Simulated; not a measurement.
## Volume per atom (Å³) in related cells

A. TiS2 (Fd-3m), a model cell or one not matched here to a measured phase
B. TiS2 (CdI2 type, P-3m1)

Computed with an electronic-structure code (plane waves, PAW), the program's default PAW set. Each column's cells are at rest at that level; cells on a host keep its relaxed lattice. The structures are the rest points that the relaxations reached, not proven lowest.

| system | PBE+D3(BJ) |
|---|---|
| A | 18.50 |
| B | 17.97 |

With PBE+D3(BJ) the value of A exceeds that of B by 0.53 Å³.

The program is an electronic-structure code.
